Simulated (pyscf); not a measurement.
A first-order saddle from PySCF, ωB97X-D3(BJ)/def2-SVP:

```xyz
10

O      0.8606     0.1110     0.8997
Ta    -0.9162     0.3575     0.4250
Cl    -0.5208    -2.1545    -0.6619
Cl    -3.0023     0.2873    -0.6624
Cl    -1.7760    -0.7695     2.2346
Cl    -1.0867     2.5402     1.0321
H      1.7437    -0.2639     0.8440
O     -0.2260     0.3994    -1.4955
H     -0.2118    -1.0152    -1.4510
H     -0.8775     0.6666    -2.1604
```
Charge 0, spin multiplicity 1.

Surface: singlet, charge 0. Lowest wavenumbers (cm⁻¹): 553i, 61, 98, 107, 132.

Problem. Name the species on either side of this saddle.

Solution. HO–Ta(Cl)(Cl)(Cl)–Cl + water (H₂O) <-> HO–Ta(OH)(Cl)(Cl)–Cl + hydrogen chloride (HCl), a four-centre exchange read from left to right: Cl–Ta, H–O broken and O–Ta, Cl–H formed. At ωB97M-D3(BJ)/def2-TZVP it lies +0.05 eV from the left side and +0.13 eV from the right (each side as separated species at their lowest minima found). On the reactant side the descent ends in an adduct with a O–Ta contact (not fully relaxed), 0.94 eV under the separated species and 0.95 eV under the saddle at ωB97X-D3(BJ)/def2-TZVP. On the product side the descent ends in an adduct with a Cl–Ta contact, 0.24 eV under the separated species and 0.18 eV under the saddle at ωB97X-D3(BJ)/def2-TZVP. What is counted as formed (O–Ta) is already present as a longer contact in the reactant adduct; forming that adduct is a step of its own. What is counted as broken (Cl–Ta) persists as a longer contact in the product adduct; parting that adduct is a step of its own. One saddle was located; it need not be the lowest between these sides. Elements past Kr carry the def2 core potentials, without spin-orbit coupling.
